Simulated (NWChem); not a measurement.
A series in which one site is exchanged, each optimised at B3LYP/6-31G* with NWChem, gas phase unless a solvent is named. Pople sets run with spherical d functions. This build's default masses of Se (78.918 u) and Br (79.917 u) are each other's, which moves their modes by up to 0.6 %.

A: C=C(F)Br (C$_{2}$H$_{2}$BrF; site = Br)
B: C=CF (C₂H₃F; site = H)
C: FC(=C)Cl (C₂H₂ClF; site = Cl)
D: C=C(F)F (C₂H₂F₂; site = F)

**Question.** Rank them by vertical ionisation energy, ΔSCF, PBE/def2-SVP (eV), lowest first.

**Answer.** A (9.61), C (9.84), D (10.25), B (10.31)
